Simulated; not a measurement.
`O=CC#CF` + propane → `CC(C)C=O` + `C#CF`  (formal exchange of groups at a C–C bond)

Gas-phase electronic energies from the program, PBE0-D4/def2-TZVP geometries. CCSD(T)/CBS is the MP2 limit (def2-TZVPP, def2-QZVPP) plus CCSD(T) − MP2 in def2-TZVPP, frozen cores. This one scheme is used for every species. Functionals use def2-TZVPP. HSE06 is defined as in plane-wave codes. One conformer a species, not always the lowest.

`O=CC#CF`:

```xyz
6

O     1.479   -0.287   -1.440
C     0.374   -0.433   -0.990
C    -0.068    0.127    0.264
C    -0.485    0.569    1.297
F    -0.904    1.044    2.390
H    -0.396   -1.021   -1.522
```

`CCC`:

```xyz
11

C     0.438   -1.125   -0.441
C    -0.248    0.229   -0.513
C    -0.255    0.955    0.821
H    -0.059   -1.779    0.280
H     1.480   -1.021   -0.124
H     0.434   -1.632   -1.408
H     0.249    0.851   -1.265
H    -1.278    0.098   -0.863
H    -0.752    1.926    0.750
H     0.764    1.128    1.179
H    -0.775    0.370    1.585
```

`CC(C)C=O`:

Z-matrix (Å, degrees):
```
C
C 1 1.527
H 1 1.093 2 110.7
H 1 1.091 2 110.5 3 119.5
H 1 1.093 2 111.7 3 -120.5
C 2 1.515 1 113.1 3 -58.1
C 2 1.505 1 109.1 3 67.8
H 2 1.101 1 107.4 3 -179.3
H 6 1.092 2 110.6 1 60.5
H 6 1.092 2 110.6 1 -59.4
H 6 1.091 2 111.3 1 179.7
O 7 1.200 2 125.4 1 -126.5
H 7 1.114 2 114.3 1 53.1
```

`C#CF`:

Cartesian coordinates in Å:
```
C -0.582 0.150 -0.242
C 0.489 -0.126 0.203
F 1.630 -0.421 0.677
H -1.537 0.398 -0.638
```

(1) Is it downhill or uphill in electronic energy at CCSD(T)/CBS, and by how much? (An estimate is asked.)

(2) What do these levels give: revPBE-D4, BLYP-D4, HSE06-D4, BLYP, r2SCAN, MP2/def2-QZVPP? (An estimate is asked.)

Largest T1 diagnostic among the species: 0.015.

## Answers

(1) The calculation gave: Downhill: ΔE = -11.1 kJ/mol.

(2) The program gave: revPBE-D4 4.9, BLYP-D4 5.4, HSE06-D4 -0.3, BLYP 12.5, r2SCAN 2.6, MP2/def2-QZVPP -8.5 kJ/mol.

From PBE to PBE0 (25 % exact exchange), in def2-TZVPP and without D4, ΔE moves by −7.2 kJ/mol. The D4 term adds −5.4 kJ/mol with B3LYP and −3.0 kJ/mol with PBE0; it sums over pairs of atoms, weighted by their polarisabilities, and B3LYP, whose exchange is more repulsive, gets the larger term. Leaving LDA and LC-ωPBE aside and taking each functional with its dispersion term where it has one, the values, not all of them listed here, spread over 16.2 kJ/mol, from ωB97M-V to PBE-D4. LDA lies −10.1 kJ/mol from PBE without D4.

B3LYP here is the variant with VWN-RPA as its local correlation; programs differ in this.

Wall-clock times of runs on species here (4 to 13 atoms): revPBE-D4/def2-TZVPP single point (4 runs), 0.8 to 2 s each; BLYP-D4/def2-TZVPP single point (4 runs), 0.8 to 2 s each; PBE0-D4/def2-TZVPP single point (4 runs), 1 to 6.5 s each; PBE0-D4/def2-TZVP relaxation (4 runs), 7 to 29 s each; MP2/def2-QZVPP single point (3 runs), 7 to 22 s each; PBE0-D4/def2-TZVP vibrational analysis (4 runs), 20 s to 2.2 min each. They ran on 2 to 4 threads of various AMD EPYC and Intel Xeon processors (where recorded). Some hosts were shared, and the program was a development build.
